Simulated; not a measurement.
Chalcopyrite CuInS₂ was calculated with revPBE (plane waves, PAW).

The input as run:

Input:
```yaml
crystal:
  lattice:
    - [-2.8136748101, 2.8136748101, 5.6665394078]
    - [2.8136748101, -2.8136748101, 5.6665394078]
    - [2.8136748101, 2.8136748101, -5.6665394078]
  atoms:
    - { symbol: In, position: [0.5, 0.5, 0.0] }
    - { symbol: In, position: [0.25, 0.75, 0.5] }
    - { symbol: Cu, position: [0.0, 0.0, 0.0] }
    - { symbol: Cu, position: [0.75, 0.25, 0.5] }
    - { symbol: S, position: [0.875, 0.9030865371, 0.5280865371] }
    - { symbol: S, position: [0.0969134629, 0.625, 0.9719134629] }
    - { symbol: S, position: [0.375, 0.3469134629, 0.4719134629] }
    - { symbol: S, position: [0.6530865371, 0.125, 0.0280865371] }
basis:
  ecutwfc: 520
  ecutrho_ratio: 4
  xc_grid: 2
kpoints:
  mp_grid: { grid: [10, 10, 10] }
  band_path:
    path:
      - [0.0, 0.0, 0.0]
      - [0.0, 0.0, 0.071429]
      - [0.0, 0.0, 0.142857]
      - [0.0, 0.0, 0.214286]
      - [0.0, 0.0, 0.285714]
      - [0.0, 0.0, 0.357143]
      - [0.0, 0.0, 0.428571]
      - [0.0, 0.0, 0.5]
      - [0.125, 0.125, 0.375]
      - [0.25, 0.25, 0.25]
      - [0.2, 0.3, 0.2]
      - [0.15, 0.35, 0.15]
      - [0.1, 0.4, 0.1]
      - [0.05, 0.45, 0.05]
      - [0.0, 0.5, 0.0]
      - [0.0, 0.4, 0.0]
      - [0.0, 0.3, 0.0]
      - [0.0, 0.2, 0.0]
      - [0.0, 0.1, 0.0]
      - [0.1, 0.1, -0.1]
      - [0.2, 0.2, -0.2]
      - [0.3, 0.3, -0.3]
      - [0.4, 0.4, -0.4]
      - [0.5, 0.5, -0.5]
      - [0.437213, 0.562787, -0.437213]
      - [0.374426, 0.625574, -0.374426]
      - [0.311638, 0.688362, -0.311638]
      - [-0.311638, 0.311638, 0.311638]
      - [-0.259699, 0.259699, 0.259699]
      - [-0.207759, 0.207759, 0.207759]
      - [-0.155819, 0.155819, 0.155819]
      - [-0.103879, 0.103879, 0.103879]
      - [-0.05194, 0.05194, 0.05194]
      - [-0.123277, 0.123277, 0.5]
      - [0.5, 0.5, -0.123277]
      - [0.5, 0.5, -0.198622]
      - [0.5, 0.5, -0.273966]
      - [0.5, 0.5, -0.349311]
      - [0.5, 0.5, -0.424655]
    npoints: 1
hamiltonian:
  xc: revpbe
  dispersion: none
  pseudopotentials: { kind: paw }
scf:
  occupations: { method: fermi_dirac, width: 0.01 }
  convergence: { dr2_threshold: 0.0000000008 }
output:
  forces: true
  stress: true
  eigenvalues: true
  write_bands: true
```

Excerpt of the program's output:

```
Crystal: 8 atoms, lattice volume = 179.443 Å³
Basis set: ecut = 520 eV, 4877 PW (Γ), exchange–correlation on 108×108×108 points (8 copies of the dense FFT grid, shifted against one another)
Bands: 53, of which v1, the nominal top of the filled ones, is band 44 counted from 1 (43 counted from 0)
Symmetry: 8 space group operations
Space group: I-42d (ITA 122), of the structure as read, at distance tolerance 5.6e-5 Å
k-points: 102 of 1000 (time reversal used)
Functional: x = revpbe(κ = 1.245, μ = 0.2195149727645171), c = pbe(β = 0.06672455060314922)
SCF iter   1: F=—  HF=-28087.593149 eV  |F-HF|=—  |Δ(HF+E_count)|=         —  Δρ=4.66e-3  dr2=2.51e-2
SCF iter   2: F=—  HF=-28087.596200 eV  |F-HF|=—  |Δ(HF+E_count)|=   3.05e-3  Δρ=3.86e-3  dr2=1.74e-2
  ...
SCF iter   9: F=—  HF=-28087.592355 eV  |F-HF|=—  |Δ(HF+E_count)|=   1.86e-8  Δρ=1.28e-6  dr2=2.30e-9
SCF iter  10: F=-28087.592355 eV  HF=-28087.592355 eV  |F-HF|=2.33e-10  |Δ(HF+E_count)|=   1.83e-9  Δρ=1.96e-7  dr2=8.48e-11
SCF 1 converged in 10 iterations: F = -28087.592355 eV  dr2 = 8.48e-11
SCF converged after 10 iterations
Free energy (F): -28087.592355 eV
Internal energy: -28087.592300 eV  (E = F + TS)
E sigma→0 (E₀):  -28087.592327 eV
Fermi energy:    7.443656 eV
--- Forces (eV/Å), atoms counted from 1 ---
  atom   1  In     0.00000000     0.00000000     0.00000000
  atom   2  In     0.00000000    -0.00000000     0.00000000
  atom   3  Cu     0.00000000    -0.00000000    -0.00000000
  atom   4  Cu     0.00000000     0.00000000    -0.00000000
  atom   5  S     -0.00297957     0.00000000     0.00000000
  atom   6  S      0.00000000     0.00297957     0.00000000
  atom   7  S      0.00297957    -0.00000000    -0.00000000
  atom   8  S      0.00000000    -0.00297957     0.00000000
--- Stress (GPa, compression-positive) ---
        0.006622       0.000000       0.000000
       -0.000000       0.006622      -0.000000
        0.000000      -0.000000       0.005230
  P = ⅓ Tr σ = 0.0062 GPa (0.062 kbar)
```

The PAW data were made under PBE.
